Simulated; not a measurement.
**H2N: composite energy at a relaxed geometry in Python**

The task is a composite energy at a relaxed geometry, for H2N. SMILES: [NH2].

Program: an electronic-structure code through its Python package. The levels of theory stand in the script. These are calculated values, not measurements.

**1. The system**

Bond lengths: N1–H2 1.014 Å, N1–H3 1.014 Å. Angles: H2–N1–H3 110.0°.

No structure file is read: the coordinates are typed or built in the script.

**2. The script**

h2n.py reads:

```python
"""Relax H2N cheaply, then refine its energy."""

import itertools

import dft as az
from ase.data import atomic_numbers, covalent_radii
import numpy as np

mol = (
    az.Crystal.molecule()
    .atom("N", (0.30718, -0.18221, 0.15144))
    .atom("H", (0.15558, 0.82026, 0.17479))
    .atom("H", (-0.46276, -0.63804, -0.32622))
)

model = (
    mol.calculation()
    .basis(gaussian="def2-SVP")  # atom-centred Gaussian functions
    .functional("r2SCAN", dispersion="d4")
    .spin("collinear", total=1)
)
symbols = [site.symbol for site in mol.cartesian_sites]
start = np.array([site.position_ang for site in mol.cartesian_sites], dtype=float)
data = model.relax(force_tolerance=0.01).run(threads=1).report
end = np.array(data["positions_ang"])
# pairs closer than 1.2 times the sum of covalent radii, before or after
radius = [covalent_radii[atomic_numbers[s]] for s in symbols]
span = lambda where, i, j: np.linalg.norm(where[i] - where[j])
bonded = [(i, j) for i, j in itertools.combinations(range(len(symbols)), 2) if min(span(start, i, j), span(end, i, j)) < 1.2 * (radius[i] + radius[j])]
print("pair        before    after (A)")
for i, j in bonded:
    print(f"{symbols[i]}{i}-{symbols[j]}{j}".ljust(10), f"{span(start, i, j):8.4f} {span(end, i, j):8.4f}")

minimum = az.Crystal.molecule()
for symbol, place in zip(symbols, end):
    minimum = minimum.atom(symbol, place.tolist())
at_minimum = minimum.calculation().spin("collinear", total=1)
# MP2 extrapolated to the basis limit, plus the small-basis difference CCSD(T) - MP2
level = lambda method, basis: at_minimum.basis(gaussian=basis).correlation(method).run(threads=1).report
small, large, cluster = level("mp2", "cc-pVDZ"), level("mp2", "cc-pVTZ"), level("ccsd_t", "cc-pVDZ")
corr = lambda each: (each["free_energy_ev"] - each["reference_energy_ev"]) / 27.211386246
mp2_limit = (27 * corr(large) - 8 * corr(small)) / 19
pieces = {"HF / cc-pVTZ": large["reference_energy_ev"] / 27.211386246, "MP2 correlation, DZ-TZ limit": mp2_limit, "CCSD(T) - MP2 / cc-pVDZ": corr(cluster) - corr(small)}
for name, value in pieces.items():
    print(f"{name:32s} {value:14.6f} Ha")
print(f"{'sum':32s} {sum(pieces.values()):14.6f} Ha")
print("T1 diagnostic", round(cluster["correlation"]["coupled_cluster"]["t1_diagnostic"], 4))
```

**3. What the engine is handed**

The package turns the script's settings into the engine's input (first run):

```yaml
crystal:
  periodic: [false, false, false]
  atoms:
    - { symbol: "N", position_ang: [0.30718, -0.18221, 0.15144] }
    - { symbol: H, position_ang: [0.15558, 0.82026, 0.17479] }
    - { symbol: H, position_ang: [-0.46276, -0.63804, -0.32622] }
basis:
  gaussian:
    orbitals: def2-SVP
hamiltonian:
  xc: r2scan
  dispersion: d4
magnetization:
  spin_polarized: true
  initial_magnetization: 1.0
relax:
  f_tol: 0.01
```

**4. Launch**

Launch:

```console
$ python h2n.py
```

Log:

```text
pair        before    after (A)
N0-H1        1.0141   1.0357
N0-H2        1.0143   1.0357
HF / cc-pVTZ                         -55.585120 Ha
MP2 correlation, DZ-TZ limit          -0.202416 Ha
CCSD(T) - MP2 / cc-pVDZ               -0.022237 Ha
sum                                  -55.809774 Ha
T1 diagnostic 0.0071
```

Run time: 5.2 s. Hardware: 1 thread of Arm Neoverse V1, shared host; peak memory 0.17 GiB.

**5. The relaxation of run 0, step by step**

Relaxation path:

```csv
step,E - E(step 1) (eV),largest force component (eV/Å)
1,0.0000,1.3501
2,-0.0464,0.6261
3,-0.0598,0.1294
4,-0.0613,0.0161
5,-0.0613,0.0002
```

Step 1 is the start.

Before: Bond lengths: N1–H2 1.014 Å, N1–H3 1.014 Å. Angles: H2–N1–H3 110.0°.

After: Bond lengths: N1–H2 1.036 Å, N1–H3 1.036 Å. Angles: H2–N1–H3 100.9°.

Run 0 is this relaxation; the runs after it count from 1.

**6. The runs side by side**

The 3 runs, in the order started:

```csv
run,basis,method,energy (eV),<S²>,iterations in all,CPU time (s)
1,cc-pVDZ,mp2,-1515.9673,0.76,13,0.06
2,cc-pVTZ,mp2,-1517.5865,0.76,11,0.15
3,cc-pVDZ,ccsd_t,-1516.5725,0.76,50,0.39
```

**7. Results**

| quantity | value |
| --- | --- |
| T1 diagnostic | 0.0071 |
| composite energy | -55.809774 Ha |
| runs compared | 3 |

All 3 runs converged (11 to 50 cycles). A T1 diagnostic under about 0.02 supports a single-reference treatment, as here. Run 0: After 4 moves the largest shift is 0.052 Å, of atom 1 (N). Reading the output:
- The sum leaves out core correlation, relativity, the Hartree-Fock basis error and zero-point energy; a DZ-TZ extrapolation is rough.
- Inner cores stay frozen, so this is valence correlation.
- An extrapolation from small basis sets is rough.
